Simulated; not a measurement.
Reaction (formal exchange of groups at a C–C bond): `S=CCCS` + CH₄ → `CCC=S` + CH₃SH

Computed with an electronic-structure code on PBE0-D4/def2-TZVP structures; ΔE is electronic, products minus reactants. CCSD(T)/CBS adds triple-zeta CCSD(T) − MP2 to the extrapolated MP2 energy (def2 sets, frozen cores). This one scheme is used for every species. Functionals use def2-TZVPP. B3LYP here is the variant with VWN-RPA as its local correlation; programs differ in this. One conformer a species, not always the lowest.

CCSD(T)/CBS gives +9.3 kJ/mol.

Question: Another level gave +2.1 kJ/mol. Which?
A. MP2/def2-TZVPP
B. HF/def2-TZVPP
C. ωB97X-V/def2-TZVPP
D. B3LYP/def2-TZVPP

Answer: D. B3LYP 2.1, ωB97X-V 7.1, HF/def2-TZVPP -2.2, MP2/def2-TZVPP 12.3 kJ/mol.

Largest T1 diagnostic among the species: 0.014.

In def2-TZVPP, CCSD(T) changes the Hartree–Fock value by +11.5 kJ/mol (the triples alone add +2.4 kJ/mol) and MP2 changes it by +14.5 kJ/mol. The D4 term adds +6.8 kJ/mol with B3LYP and +3.9 kJ/mol with PBE0; it sums over pairs of atoms, weighted by their polarisabilities, and B3LYP, whose exchange is more repulsive, gets the larger term.

CCSD(T)/CBS has its own doubt, a few kJ/mol and more with outer-core shells, so smaller differences from it don't rank the levels.

Wall-clock times of runs on species here (5 to 11 atoms): PBE0-D4/def2-TZVPP single point (4 runs), 0.25 to 3.4 s each; CCSD(T)/def2-TZVPP single point (4 runs), 0.55 s to 2.2 min each. They ran on 2 to 4 threads of various AMD EPYC, Arm Neoverse and Intel Xeon processors (where recorded). Some hosts were shared with other jobs. The program was a development build.
